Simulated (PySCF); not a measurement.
## Curvature of the energy in the electron number along group 16

Calculated with PySCF 2.14, in aug-cc-pV(D+d)Z, non-relativistic, aug-cc-pVDZ-PP with ECP10MDF, ECP, aug-cc-pVDZ-PP with ECP28MDF, ECP, aug-cc-pVDZ-PP with ECP60MDF, ECP: one orbital is emptied in steps, and each cell gives the departure of E from the straight line at half an electron, in eV (from a cubic fit). The exact functional gives zero.

```json
{"species": "S", "orbital": "3p beta", "LDA": "-1.13", "PBE": "-1.08", "r2SCAN": "-0.99", "PBE0": "-0.76", "BHandHLYP": "-0.48", "LC-wPBE": "-0.06", "UHF": "0.22"}
{"species": "Se", "orbital": "4p beta", "LDA": "-1.04", "PBE": "-1.00", "r2SCAN": "-0.91", "PBE0": "-0.70", "BHandHLYP": "-0.46", "LC-wPBE": "-0.03", "UHF": "0.19"}
{"species": "Te", "orbital": "5p beta", "LDA": "-0.93", "PBE": "-0.88", "r2SCAN": "-0.80", "PBE0": "-0.63", "BHandHLYP": "-0.42", "LC-wPBE": "0.01", "UHF": "0.15"}
{"species": "Po", "orbital": "6p beta", "LDA": "-0.89", "PBE": "-0.85", "r2SCAN": "-0.76", "PBE0": "-0.60", "BHandHLYP": "-0.41", "LC-wPBE": "0.01", "UHF": "0.14"}
```

How does the mean departure depend on the functional?

LDA -1.00 eV; PBE -0.95 eV; r2SCAN -0.86 eV; PBE0 -0.67 eV; BHandHLYP -0.44 eV; LC-wPBE -0.02 eV; UHF 0.17 eV. Semilocal functionals are convex (delocalisation error), Hartree-Fock is concave or straight, and exact exchange removes curvature roughly in proportion to its share, so among the functionals the range-separated hybrids usually come closest to zero.

No spin-orbit coupling is included.

Cost: 21 of the runs behind this (PySCF) took 0.11 to 5.6 s of wall time each (median 2.6 s), on one thread of Arm Neoverse V1 or Intel Xeon Platinum 8488C. The hosts were shared, so the times are rough.
